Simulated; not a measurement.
## Rock-salt NbC

All values below come from r²SCAN (plane waves, PAW).

Numerical settings: plane-wave cutoff 500 eV, 10×14×1 k mesh (along the axes of the cell as run), Fermi–Dirac smearing 0.05 eV, scalar-relativistic PAW data made under PBE.

Cell: relaxed at this level.

* **surface energy of the (110) face**: 3.21 J/m²
* **work function of the (110) face**: 3.77 eV

The slab of 16 atoms is relaxed and unreconstructed.

Computing time: roughly 22 core-minutes.
